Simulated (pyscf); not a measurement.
PySCF, gas phase, ωB97X-D3(BJ)/def2-SVP geometries.

Problem. PBE/def2-TZVP puts the barrier of H₃Si–AsH–InH₂ (SMILES [SiH3][AsH][InH2]) + H₂ (SMILES [H][H]) -> H₂As–InH₂ (SMILES [AsH2][InH2]) + SiH₄ (SMILES [SiH4]) (four-centre exchange; singlet surface; As–Si, H–H broken, As–H, H–Si formed) at 56.9 kcal/mol and the reaction energy at +4.2 kcal/mol, from the separated reactants. What do B3LYP-D3(BJ)/def2-TZVP, PBE0-D3(BJ)/def2-TZVP, ωB97M-D3(BJ)/def2-TZVP give on the same structures?

Solution. B3LYP-D3(BJ): ΔE‡ = 63.3 kcal/mol, ΔE = +2.9 kcal/mol; PBE0-D3(BJ): ΔE‡ = 59.6 kcal/mol, ΔE = +5.3 kcal/mol; ωB97M-D3(BJ): ΔE‡ = 65.2 kcal/mol, ΔE = +2.4 kcal/mol. PBE's barrier lies under all of them, by 2.7 to 8.3 kcal/mol. Its reaction energy lies among theirs. On the reactant side the descent ends in an adduct with a In–Si contact (not fully relaxed), 1.1 kcal/mol under the separated species and 67.6 kcal/mol under the saddle at ωB97X-D3(BJ)/def2-TZVP. On the product side the descent ends in a complex, 6.0 kcal/mol under the separated species and 63.0 kcal/mol under the saddle at ωB97X-D3(BJ)/def2-TZVP. At the saddle there is also a short H–Si contact that neither side keeps. From the product side, AsH₂• + InH₂• + SiH₄ lies, by one bond made or cut, 5.9 kcal/mol under this saddle at ωB97M-D3(BJ). The same reactants have a lower exit, to H₃Si–AsH• + InH₂• + H₂ (no saddle counted: cutting one bond costs +57.6 kcal/mol at ωB97M-D3(BJ), against +65.2 kcal/mol here). H₃Si–AsH–InH₂ is bent sharply at As, which brings In and Si close together. One saddle was located; it need not be the lowest between these sides. Elements up to Kr have no core potential and no relativistic terms here. Elements past Kr carry the def2 core potentials, without spin-orbit coupling.
